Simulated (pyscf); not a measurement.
**Four-centre exchange: O=Mo(=O)(OH)–Cl + hydrogen (H₂) → O=MoH(=O)–Cl + water (H₂O)**

Gas phase, singlet surface, charge 0. Bonds broken: Mo2–O4, H7–H8. Bonds formed: Mo2–H7, O4–H8. PySCF, gas phase, ωB97X-D3(BJ)/def2-SVP geometries.

Transition state (Å):

```xyz
8

O     -0.0344     2.0393     0.3226
Mo    -0.0674     0.3872     0.2278
O      1.1918    -0.2387     1.1140
O     -1.5348     0.0185     1.6443
Cl     0.5140    -0.0508    -1.9400
H     -1.2402    -0.5171     2.3958
H     -1.5784    -0.6681    -0.4044
H     -1.7997    -0.5729     0.5513
```

One imaginary mode, 1286i cm⁻¹; descent along it reached the two sides named, in the forms told below.

```json
[
 {"bond": "Mo2–O4", "change": "breaks", "reactant side (Å)": "1.857", "saddle": "2.073", "product side": "2.344"},
 {"bond": "H7–H8", "change": "breaks", "reactant side (Å)": "0.760", "saddle": "0.986", "product side": "3.1"},
 {"bond": "Mo2–H7", "change": "forms", "reactant side (Å)": "3.9", "saddle": "1.948", "product side": "1.708"},
 {"bond": "O4–H8", "change": "forms", "reactant side (Å)": "2.8", "saddle": "1.271", "product side": "0.970"}
]
```

Electronic energies relative to the separated reactants (kJ/mol):

```
level                   barrier  reaction energy  reverse barrier
----------------------  -------  ---------------  ---------------
ωB97X-D3(BJ)/def2-TZVP    144.4            +92.8             51.6
PBE/def2-TZVP             130.8            +96.3             34.4
r²SCAN/def2-TZVP          137.2           +105.3             31.9
B3LYP-D3(BJ)/def2-TZVP    145.5            +94.3             51.2
PBE0-D3(BJ)/def2-TZVP     133.2            +88.4             44.8
M06-2X/def2-TZVP          152.3            +88.1             64.2
ωB97M-D3(BJ)/def2-TZVP    144.7            +82.3             62.4
HF/def2-TZVP              203.6            +65.9            137.7
```

With ωB97M-D3(BJ)/def2-TZVP energies and thermal terms (ideal gas, 1 atm, RRHO with modes under 100 cm⁻¹ raised to 100, one conformer, R ln 2 for chiral ones without a mode under 150 cm⁻¹), in kJ/mol:

```
T (K)    ΔH‡    ΔG‡     ΔH     ΔG
-----  -----  -----  -----  -----
298    149.4  187.5  +93.8  +85.8
600    145.0  228.2  +88.7  +79.8
900    143.7  270.1  +84.7  +76.3
1200   144.1  312.2  +81.7  +74.0
```

On the product side the descent ends in an adduct with a Mo–O contact, 41.9 kJ/mol under the separated species and 93.5 kJ/mol under the saddle at ωB97X-D3(BJ)/def2-TZVP. What is counted as broken (Mo–O) persists as a longer contact in the product adduct; parting that adduct is a step of its own. At the saddle there is also a short H–Mo contact that neither side keeps. One saddle was located; it need not be the lowest between these sides. Elements past Kr carry the def2 core potentials, without spin-orbit coupling.
